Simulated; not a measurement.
Basis-set extrapolation for `NC(S)C=O` (PBE0-D4/def2-TZVP geometry, frozen core). Multiplicity 1, RHF reference.

```csv
,def2-TZVPP,def2-QZVPP
HF,-605.566681,-605.587567
MP2 correlation,-0.945375,-1.015927
CCSD(T) correlation,-1.023641,not run
```

Energies in hartree. Use E(X) = E(∞) + A·exp(−7.88·√X) for Hartree–Fock and E(X) = E(∞) + B·X^(−2.97) for correlation, with X = 3 and 4, and add CCSD(T) minus MP2 of the smaller set to the MP2 limit.

Question: What is the CCSD(T) energy at the basis-set limit?

Answer: HF limit: -605.587567 + (-0.020886) × 0.13774 = -605.59044. MP2 limit: -1.015927 + (-0.070552) × 0.74074 = -1.06819. Higher-order term: -1.023641 − (-0.945375) = -0.07827. Total: -606.73690 hartree, 3.99 eV below CCSD(T)/def2-TZVPP.

Wall-clock times of runs on this molecule (10 atoms): PBE0-D4/def2-TZVPP single point, 2.1 s; CCSD(T)/def2-TZVPP single point, 80 s. They ran on 4 threads of AMD EPYC 7B13. The hosts were shared, so the times are rough. The program was a development build.
